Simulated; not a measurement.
# C5H4: harmonic frequencies at the relaxed geometry in Python

At which frequencies does C5H4 vibrate? A script is to give harmonic frequencies at the relaxed geometry; the system is C5H4. SMILES: C=C=CC#C.

All numbers are computed with an electronic-structure code through its Python package. Level of theory: Hartree-Fock/def2-SVP.

## (1) The structure

Bond lengths: C1–C2 1.299 Å, C2–C3 1.299 Å, C3–C4 1.417 Å, C4–C5 1.201 Å, C1–H6 1.084 Å, C1–H7 1.084 Å, C3–H8 1.083 Å, C5–H9 1.065 Å. Angles: C1–C2–C3 179.9°, C2–C1–H6 120.6°, C2–C1–H7 120.6°, H6–C1–H7 118.7°, C2–C3–C4 118.9°, C2–C3–H8 121.1°, C4–C3–H8 120.0°, C3–C4–C5 179.7°, C4–C5–H9 179.7°.

No structure file is read: the coordinates are typed or built in the script.

## (2) The script

freq.py

```python
"""Harmonic frequencies of C5H4 at its relaxed geometry."""

import itertools

import dft as az
from ase.data import atomic_numbers, covalent_radii
import numpy as np

system = (
    az.Crystal.molecule()
    .atom("C", [-2.0286, -0.2817, 0.0683])
    .atom("C", [-0.8665, 0.2748, -0.0936])
    .atom("C", [0.2942, 0.8338, -0.2563])
    .atom("C", [1.4629, 0.0721, -0.0085])
    .atom("C", [2.4573, -0.5677, 0.1997])
    .atom("H", [-2.5149, -0.7941, -0.7536])
    .atom("H", [-2.5197, -0.2636, 1.0344])
    .atom("H", [0.3786, 1.8655, -0.576])
    .atom("H", [3.3368, -1.139, 0.3856])
)

job = system.calculation()
job = job.basis(gaussian="def2-SVP")
job = job.functional("HF").scf(lower_state_search="standard")
symbols = [site.symbol for site in system.cartesian_sites]
start = np.array([site.position_ang for site in system.cartesian_sites], dtype=float)
def progress(event):
    if event["event"] == "relax_step":
        row = event["data"]
        print(f"step {row['step']:3d}  E = {row['lagrangian_ev']:.6f} eV  largest force component {row['allowed_force_max_ev_ang']:.4f} eV/A")


r = job.relax(force_tolerance=0.003).session().plan().execute(on_event=progress).report
end = np.array(r["positions_ang"])

# pairs closer than 1.2 times the sum of covalent radii, before or after
radius = [covalent_radii[atomic_numbers[s]] for s in symbols]
span = lambda where, i, j: np.linalg.norm(where[i] - where[j])
bonded = [(i, j) for i, j in itertools.combinations(range(len(symbols)), 2) if min(span(start, i, j), span(end, i, j)) < 1.2 * (radius[i] + radius[j])]
print("pair        before    after (A)")
for i, j in bonded:
    print(f"{symbols[i]}{i}-{symbols[j]}{j}".ljust(10), f"{span(start, i, j):8.4f} {span(end, i, j):8.4f}")

# frequencies need a stationary point, so they are taken at the relaxed geometry
minimum = az.Crystal.molecule()
for symbol, place in zip(symbols, end):
    minimum = minimum.atom(symbol, place.tolist())
vibrating = minimum.calculation()
vibrating = vibrating.basis(gaussian="def2-SVP")
vibrating = vibrating.functional("HF")
vibrating = vibrating.scf(lower_state_search="standard")
vibrating = vibrating.phonons(temperatures=(100, 500, 100))
vib = vibrating.run(threads=1, backend="cpu").report["vibrations"]
sums = vib["harmonic_sums"]
modes = [m["omega_inv_cm"] for m in sums["modes_at_gamma"] if m["rigid_motion"] == "no"]
print("frequencies (1/cm):", " ".join(f"{w:.0f}" for w in modes))
print("imaginary modes:", sum(w < 0 for w in modes), " zero-point energy:", round(sums["zero_point_energy_ev"], 4), "eV")
print("T (K)   F_vib (eV)   S_vib (meV/K)   C_vib (meV/K)")
for row in zip(sums["temperatures_k"], sums["vibrational_free_energy_ev"], vib["entropy_ev_per_k"], vib["heat_capacity_ev_per_k"]):
    print(f"{row[0]:6.1f} {row[1]:11.4f} {1000 * row[2]:13.4f} {1000 * row[3]:15.4f}")
```

## (3) The calls as engine input

The package turns the script's settings into the engine's input (first run):

```yaml
crystal:
  periodic: [false, false, false]
  atoms:
    - { symbol: C, position_ang: [-2.0286, -0.2817, 0.0683] }
    - { symbol: C, position_ang: [-0.8665, 0.2748, -0.0936] }
    - { symbol: C, position_ang: [0.2942, 0.8338, -0.2563] }
    - { symbol: C, position_ang: [1.4629, 0.0721, -0.0085] }
    - { symbol: C, position_ang: [2.4573, -0.5677, 0.1997] }
    - { symbol: H, position_ang: [-2.5149, -0.7941, -0.7536] }
    - { symbol: H, position_ang: [-2.5197, -0.2636, 1.0344] }
    - { symbol: H, position_ang: [0.3786, 1.8655, -0.576] }
    - { symbol: H, position_ang: [3.3368, -1.139, 0.3856] }
basis:
  gaussian:
    orbitals: def2-SVP
hamiltonian:
  xc: hf
scf:
  lower_state_search: standard
relax:
  f_tol: 0.003
```

## (4) Running it

On the command line:

```console
> python freq.py
```

Standard output:

```text
step   1  E = -5208.028548 eV  largest force component 1.9658 eV/A
step   2  E = -5207.986900 eV  largest force component 0.8730 eV/A
step   3  E = -5208.071504 eV  largest force component 0.2662 eV/A
step   4  E = -5208.073657 eV  largest force component 0.2499 eV/A
step   5  E = -5208.074820 eV  largest force component 0.0250 eV/A
step   6  E = -5208.074859 eV  largest force component 0.0086 eV/A
step   7  E = -5208.074873 eV  largest force component 0.0031 eV/A
step   8  E = -5208.074874 eV  largest force component 0.0016 eV/A
pair        before    after (A)
C0-C1        1.2986   1.2959
C0-H5        1.0838   1.0839
C0-H6        1.0839   1.0839
C1-C2        1.2985   1.3065
C2-C3        1.4168   1.4410
C2-H7        1.0834   1.0852
C3-C4        1.2006   1.1925
C4-H8        1.0651   1.0649
frequencies (1/cm): 155 334 393 401 651 698 799 833 971 1009 1014 1087 1207 1447 1583 2207 2392 3295 3321 3391 3623
imaginary modes: 0  zero-point energy: 1.9101 eV
T (K)   F_vib (eV)   S_vib (meV/K)   C_vib (meV/K)
 100.0      1.9090        0.0410          0.0943
 200.0      1.8992        0.1635          0.2862
 300.0      1.8753        0.3186          0.4916
 400.0      1.8351        0.4858          0.6744
 500.0      1.7781        0.6529          0.8231
```

Run time: 94 s. Hardware: 1 thread of AMD EPYC 7R43 (Zen 3), shared host; peak memory 0.24 GiB.

## (5) What changed from run to run

The engine's inputs for the other runs:

Run 2, against run 1:

```diff
@@ -4,9 +4,9 @@
-    - { symbol: C, position_ang: [-2.0286, -0.2817, 0.0683] }
-    - { symbol: C, position_ang: [-0.8665, 0.2748, -0.0936] }
-    - { symbol: C, position_ang: [0.2942, 0.8338, -0.2563] }
-    - { symbol: C, position_ang: [1.4629, 0.0721, -0.0085] }
-    - { symbol: C, position_ang: [2.4573, -0.5677, 0.1997] }
-    - { symbol: H, position_ang: [-2.5149, -0.7941, -0.7536] }
-    - { symbol: H, position_ang: [-2.5197, -0.2636, 1.0344] }
-    - { symbol: H, position_ang: [0.3786, 1.8655, -0.576] }
-    - { symbol: H, position_ang: [3.3368, -1.139, 0.3856] }
+    - { symbol: C, position_ang: [-2.088012498953197, -0.2583685355856777, 0.06014691569301382] }
+    - { symbol: C, position_ang: [-0.8999470392497881, 0.23934755190712165, -0.0821048727410213] }
+    - { symbol: C, position_ang: [0.2911236692353475, 0.7555001966316414, -0.2300247031451502] }
+    - { symbol: C, position_ang: [1.5140078049882095, 0.0303459057092979, 0.00476973010836501] }
+    - { symbol: C, position_ang: [2.5421764208745854, -0.5442739746347913, 0.19135134241359994] }
+    - { symbol: H, position_ang: [-2.5899393142378506, -0.7482940486711447, -0.7661576817509914] }
+    - { symbol: H, position_ang: [-2.606595566335941, -0.2008790620964384, 1.0101461472040647] }
+    - { symbol: H, position_ang: [0.3802079312610303, 1.7893412202289636, -0.547695699339663] }
+    - { symbol: H, position_ang: [3.457078592417604, -1.0626192534889725, 0.35956882155778236] }
@@ -20,2 +20,5 @@
-relax:
-  f_tol: 0.003
+phonons:
+  temperatures:
+    t_min: 100.0
+    t_max: 500.0
+    t_step: 100.0
```

Lines on the test bed's own set-up are left out of the output.

## (6) The runs side by side

The 2 runs, in the order started:

```tsv
run	kind of run	energy from run 2 (eV)	SCF cycles in all	CPU time (s)
1	relaxation	0.0000	74	16
2	phonons	0.0000	343	78
```

## (7) How the relaxation of run 1 went

Step by step:

```csv
step,energy from step 1 (eV),largest force component (eV/Å)
1,0.0000,1.9658
2,0.0416,0.8730
3,-0.0430,0.2662
4,-0.0451,0.2499
5,-0.0463,0.0250
6,-0.0463,0.0086
7,-0.0463,0.0031
8,-0.0463,0.0016
```

Step 1 is the start. Step 2 was tried and not accepted.

Before: Bond lengths: C1–C2 1.299 Å, C2–C3 1.299 Å, C3–C4 1.417 Å, C4–C5 1.201 Å, C1–H6 1.084 Å, C1–H7 1.084 Å, C3–H8 1.083 Å, C5–H9 1.065 Å. Angles: C1–C2–C3 179.9°, C2–C1–H6 120.6°, C2–C1–H7 120.6°, H6–C1–H7 118.7°, C2–C3–C4 118.9°, C2–C3–H8 121.1°, C4–C3–H8 120.0°, C3–C4–C5 179.7°, C4–C5–H9 179.7°.

After: Bond lengths: C1–C2 1.296 Å, C2–C3 1.307 Å, C3–C4 1.441 Å, C4–C5 1.193 Å, C1–H6 1.084 Å, C1–H7 1.084 Å, C3–H8 1.085 Å, C5–H9 1.065 Å. Angles: C1–C2–C3 179.3°, C2–C1–H6 121.0°, C2–C1–H7 121.0°, H6–C1–H7 118.1°, C2–C3–C4 123.8°, C2–C3–H8 119.0°, C4–C3–H8 117.2°, C3–C4–C5 178.5°, C4–C5–H9 179.7°.

## (8) Vibrations

Frequencies (cm⁻¹; negative: imaginary): 155, 334, 393, 401, 651, 698, 799, 833, 971, 1009, 1014, 1087, 1207, 1447, 1583, 2207, 2392, 3295, 3321, 3391, 3623.

## (9) What came out

| quantity | value |
| --- | --- |
| runs compared | 2 |
| moves of the relaxation of run 1 | 6 |
| energy gained in run 1 | 0.046 eV |
| last largest force component of run 1 | 0.0016 eV/Å |
| highest frequency | 3623 cm⁻¹ |
| imaginary modes | 0 |
| zero-point energy | 1.910 eV |

In words: The dearest, run 2 (phonons), took some 5 times as long as run 1 (relaxation). Run 1: After 6 moves the largest shift is 0.145 Å, of atom 9 (H). All frequencies are real, so the geometry is a minimum. The values are harmonic; measured fundamentals also hold anharmonic shifts, mostly downward for stretches. The frequencies are harmonic and unscaled, in a modest basis. 
